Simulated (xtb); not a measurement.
# C3H6F (SMILES C[CH]CF) at GFN2-xTB (GBSA dmso, surface grid normal)

Wanted: a structure relaxation of C3H6F. 

The results are computed with xtb 6.7.1 later snapshot.

3 further runs of the same task are left out: 3 set aside as unsound or not needed.

## 1. The system as given

The species is C3H6F (10 atoms), meant as a doublet with charge 0. As SMILES, `C[CH]CF`. Geometry: optimised at GFN2-xTB. This is one conformer, not always the lowest. The run starts from this shape.

Bond lengths: C1–C2 1.476 Å, C2–C3 1.473 Å, C3–F4 1.394 Å, C1–H5 1.088 Å, C1–H6 1.098 Å, C1–H7 1.090 Å, C2–H8 1.075 Å, C3–H9 1.104 Å, C3–H10 1.094 Å. Some angles: C1–C2–C3 121.0°, C2–C3–F4 111.7°, C1–C2–H8 120.0°, C3–C2–H8 119.0°, C2–C1–H5 110.7°, C2–C1–H6 111.1°, C2–C1–H7 111.1°, C2–C3–H9 112.4°, C2–C3–H10 112.4°, F4–C3–H9 104.1°.

## 2. A structure relaxation at GFN2-xTB (GBSA dmso, surface grid normal)

input.inp reads:

```
$gbsa
   gbsagrid=normal
$end
```

mol.coord reads:

```
$coord
     -1.726964013512      1.688224627957      0.221249134671  c
      0.860619071677      0.757874662281     -0.242395170006  c
      1.463876342441     -1.953579970377     -0.053819400029  c
     -0.171587132116     -3.419894059519     -1.508946310514  f
     -3.096731994947      0.173439063718     -0.021429494253  h
     -1.925158489463      2.416241617469      2.153380713534  h
     -2.193801955339      3.242713338074     -1.047172834700  h
      2.352671230637      2.071272113419     -0.657889253027  h
      1.221329994346     -2.690610953503      1.881845966686  h
      3.372972159845     -2.382264341748     -0.719721091825  h
$end
```

The run is started by

```bash
$ xtb mol.coord --gfn2 --gbsa dmso --chrg 0 -u 1 -o -I input.inp --parallel 1 > out.txt 2> xtb.err
```

The program printed:

```text
* xtb version 6.7.1
[...]
      * Solvation model:               GBSA
        Solvent                        dmso
[...]
        Solvent mass                       7.8130E+01 g/mol
[...]
          :  # basis functions                  22          :
[...]
          :  # electrons                        25          :
[...]
          :  Hamiltonian                  GFN2-xTB          :
[...]
          :  net charge                          0          :
          :  unpaired electrons                  1          :
[...]
   *** convergence criteria satisfied after 9 iterations ***
[...]
   *** GEOMETRY OPTIMIZATION CONVERGED AFTER 23 ITERATIONS ***
[...]
   *** convergence criteria satisfied after 3 iterations ***
[...]
         ::                     SUMMARY                     ::
         :::::::::::::::::::::::::::::::::::::::::::::::::::::
         :: total energy             -14.136880879055 Eh    ::
         :: w/o Gsasa/hb/shift       -14.133331863101 Eh    ::
         :: gradient norm              0.000373638608 Eh/a0 ::
         :: HOMO-LUMO gap              8.918718005100 eV    ::
         ::.................................................::
         :: SCC energy               -14.282691745449 Eh    ::
         :: -> isotropic ES            0.022061068198 Eh    ::
         :: -> anisotropic ES         -0.000017388104 Eh    ::
         :: -> anisotropic XC          0.002922809612 Eh    ::
         :: -> dispersion             -0.003609071399 Eh    ::
         :: -> Gsolv                  -0.006881957408 Eh    ::
         ::    -> Gelec               -0.003332941454 Eh    ::
         ::    -> Gsasa               -0.007427711267 Eh    ::
         ::    -> Ghb                 -0.001283042833 Eh    ::
         ::    -> Gshift               0.005161738145 Eh    ::
[...]
        13        1.0000           -0.3198931              -8.7047 (HOMO)
        14                          0.0078637               0.2140 (LUMO)
[...]
     #   Z          covCN         q      C6AA      α(0)
     1   6          3.752    -0.124    22.931     6.829
     2   6          2.884    -0.071    29.757     8.943
     3   6          3.607     0.091    19.575     6.392
     4   9          0.780    -0.305    12.384     4.157
     5   1          0.924     0.070     2.086     2.259
     6   1          0.924     0.085     1.930     2.172
     7   1          0.925     0.066     2.125     2.279
     8   1          0.926     0.050     2.314     2.379
     9   1          0.924     0.068     2.105     2.269
    10   1          0.924     0.069     2.100     2.266
[...]
     #   Z sym  total        # sym  WBO       # sym  WBO       # sym  WBO
 ---------------------------------------------------------------------------
     1   6      3.994 --     2      1.114     7      0.975     5      0.959
                             6      0.926
     2   6      3.321 --     1      1.114     3      1.080     8      0.974
     3   6      3.890 --     2      1.080     9      0.970    10      0.956
                             4      0.866
     4   9      0.948 --     3      0.866
     5   1      0.995 --     1      0.959
     6   1      0.990 --     1      0.926
     7   1      0.996 --     1      0.975
     8   1      0.997 --     2      0.974
     9   1      0.995 --     3      0.970
    10   1      0.995 --     3      0.956
 ---------------------------------------------------------------------------
[...]
molecular dipole:
                 x           y           z       tot (Debye)
 q only:       -0.186       0.844       0.870
   full:       -0.150       0.837       0.932       3.208
molecular quadrupole (traceless):
[...]
          | TOTAL ENERGY              -14.136880879055 Eh   |
          | GRADIENT NORM               0.000373638608 Eh/α |
          | HOMO-LUMO GAP               8.918718005100 eV   |
           -------------------------------------------------
[...]
```

Standard error:

```text
normal termination of xtb
```

Wall time 0.13 s (1 thread of Arm Neoverse N1, shared host).

Steps, from the record of the run:

```tsv
step	energy from the first frame kept (eV)
0	0.0000
1	-0.0017
2	-0.0033
3	-0.0041
4	-0.0049
5	-0.0063
6	-0.0074
7	-0.0091
8	-0.0110
9	-0.0117
10	-0.0128
11	-0.0139
12	-0.0145
13	-0.0158
14	-0.0171
15	-0.0144
16	-0.0187
17	-0.0191
18	-0.0197
19	-0.0182
20	-0.0207
21	-0.0210
22	-0.0210
```

After the run. Bond lengths: C1–C2 1.475 Å, C2–C3 1.469 Å, C3–F4 1.425 Å, C1–H5 1.091 Å, C1–H6 1.097 Å, C1–H7 1.087 Å, C2–H8 1.076 Å, C3–H9 1.093 Å, C3–H10 1.096 Å. Some angles: C1–C2–C3 121.8°, C2–C3–F4 111.6°, C1–C2–H8 120.0°, C3–C2–H8 118.1°, C2–C1–H5 111.0°, C2–C1–H6 110.9°, C2–C1–H7 111.0°, C2–C3–H9 112.7°, C2–C3–H10 112.9°, F4–C3–H9 104.6°.

## 3. What came out

Level: GFN2-xTB (GBSA dmso, surface grid normal).

| quantity | value |
| --- | --- |
| total energy at the end | -14.13688 Eh |
| dipole moment | 3.21 D |
| HOMO energy (partly filled) | -8.70 eV |
| LUMO energy | 0.21 eV |
| dispersion energy | -9.48 kJ/mol |
| solvent term in the energy | -18.1 kJ/mol |
| mean polarisability (D4 model) | 39.9 bohr³ |

**Reading.** At the final geometry: Bond lengths: C1–C2 1.475 Å, C2–C3 1.469 Å, C3–F4 1.425 Å, C1–H5 1.091 Å, C1–H6 1.097 Å, C1–H7 1.087 Å, C2–H8 1.076 Å, C3–H9 1.093 Å, C3–H10 1.096 Å. Some angles: C1–C2–C3 121.8°, C2–C3–F4 111.6°, C1–C2–H8 120.0°, C3–C2–H8 118.1°, C2–C1–H5 111.0°, C2–C1–H6 110.9°, C2–C1–H7 111.0°, C2–C3–H9 112.7°, C2–C3–H10 112.9°, F4–C3–H9 104.6°. The optimisation took 23 steps and changed the energy by -0.021 eV.
